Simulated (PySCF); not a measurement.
Lewis adducts of In(F)3. Isolated molecules, 0 K electronic values unless said otherwise. One relaxed conformer stands for each flexible species; it need not be the lowest. Strings in code marks are SMILES.

Calculation: PBE0-D4/def2-TZVP // PBE0-D4/def2-SVP in PySCF. Excitations are Tamm–Dancoff values on a coarser integration grid. The basis has no diffuse functions, so Rydberg states are missing or too high.

A: adduct with CH3CN ([In(F)3(CH3CN)])
B: free base O(CH3)2 (`COC`)
C: adduct with CH3OH ([In(F)3(CH3OH)])
D: free base CH3CN (`N#CC`)
E: adduct with N(CH3)3
F: adduct with O(CH3)2 ([In(F)3(O(CH3)2)])

### Question
Pick the species with the highest T1 excitation (TDA).

### Answer
B (7.09 eV); next is D (6.26 eV).
